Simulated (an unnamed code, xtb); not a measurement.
Isomers of C3H4Cl− in order of energy

6 gas-phase structures of C3H4Cl−, found in a search over its isomers (lower ones may exist). Each was relaxed with GFN2-xTB:

A. `C/C=[C-]/Cl`, a singlet
B. a singlet given by its coordinates
C. `C/C=[C-]\Cl`, a singlet
D. `Cl[C-]1CC1`, a singlet
E. `[CH2-]/C=C\Cl`, a singlet
F. `[CH2-]/C=C/Cl`, a singlet

B (Å):

| atom | x (Å) | y (Å) | z (Å) |
| --- | --- | --- | --- |
| C | 1.1655 | 0.7499 | 3.1498 |
| C | 2.1162 | -0.1287 | 2.7209 |
| C | 1.9011 | -0.8431 | 1.5074 |
| Cl | 2.9572 | -0.1135 | -0.0649 |
| H | 1.4538 | 1.1525 | 4.1681 |
| H | 3.0774 | -0.3813 | 3.2235 |
| H | 0.9059 | -0.7369 | 1.0893 |
| H | 2.2948 | -1.8541 | 1.4370 |

Close contacts (Å): C1–C2 1.36, C2–C3 1.42, C3–Cl4 2.03, C1–H5 1.13, C2–H6 1.11, C3–H7 1.08, C3–H8 1.09.

Problem. Make a reasoned guess at their ranking by r2SCAN-D4/def2-SVPD//GFN2-xTB single-point energy.

Solution. Calculated order at r2SCAN-D4/def2-SVPD//GFN2-xTB: E (0.000), F (0.134), A (0.220), C (0.261), B (0.757), D (0.799) eV. Less than 1 kcal/mol parts A and C; B and D, so the order within those pairs means little.

Energies above the lowest of each column, in eV; the last columns are at r2SCAN-D4/def2-SVPD geometries and were run for some of them only (a dash: not run or not comparable):

| structure | GFN2-xTB | HF/STO-3G | r2SCAN-D4/def2-SVPD//GFN2-xTB | r2SCAN-D4/def2-SVPD | CCSD(T)/def2-SVPD + ΔMP2/def2-TZVPPD |
| --- | --- | --- | --- | --- | --- |
| E | 0.000 | 0.683 | 0.000 | 0.000 | 0.000 |
| F | 0.019 | 0.789 | 0.134 | 0.091 | 0.115 |
| A | 0.266 | 0.000 | 0.220 | 0.236 | 0.071 |
| C | 0.266 | 0.016 | 0.261 | 0.264 | – |
| B | 1.264 | 1.523 | 0.757 | 0.765 | – |
| D | 0.171 | 0.310 | 0.799 | – | – |

CCSD(T)/def2-SVPD + ΔMP2/def2-TZVPPD puts E lowest of those it was run on; HF/STO-3G picks A. CCSD(T)/def2-SVPD + ΔMP2/def2-TZVPPD orders those it was run on as E (0.000), A (0.071), F (0.115) eV. Some further structures that were screened fall inside this span and aren't listed. Flexible structures stand in one conformer each, not always the lowest. Frequencies (r2SCAN-D4/def2-SVPD) were run for A, E, F alone. ΔMP2 is the change of the MP2 energy from the smaller to the larger basis.

Over these structures GFN2-xTB departs from r2SCAN-D4/def2-SVPD//GFN2-xTB by 0.227 eV on average once a common shift is removed. The r2SCAN-D4/def2-SVPD//GFN2-xTB energy: about 2.9 s on a shared host (unnamed code, xtb 6.7.1).

Hardware for the timed runs behind this: 2 threads of Intel Xeon at 2.5 GHz (Skylake/Cascade Lake). The machines were shared, and the unnamed code was a development build.
